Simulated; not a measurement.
Input file for the program: R-CAM-B3LYP/def2-TZVPPD on CH5N (SMILES CN). Files ending in .json are basis or fitting sets from the Basis Set Exchange.

Input:
```yaml
crystal:
  periodic: [false, false, false]
  atoms:
    - {symbol: C, position_ang: [0.35124469, -0.38330984, 3.82319933]}
    - {symbol: N, position_ang: [-0.58358173, 0.60384479, 3.27166688]}
    - {symbol: H, position_ang: [1.33492115, -0.22346085, 3.38230118]}
    - {symbol: H, position_ang: [0.02441122, -1.38298247, 3.53588901]}
    - {symbol: H, position_ang: [0.44809839, -0.35283752, 4.91431947]}
    - {symbol: H, position_ang: [-0.30368138, 1.54517568, 3.52203846]}
    - {symbol: H, position_ang: [-1.51803824, 0.46519279, 3.63742021]}
basis:
  gaussian:
    orbitals: def2-TZVPPD.json
hamiltonian:
  xc: {name: CAM-B3LYP}
scf: {lower_state_search: off}
```

Q: Predict the final total energy.

A: -95.8490 hartree.
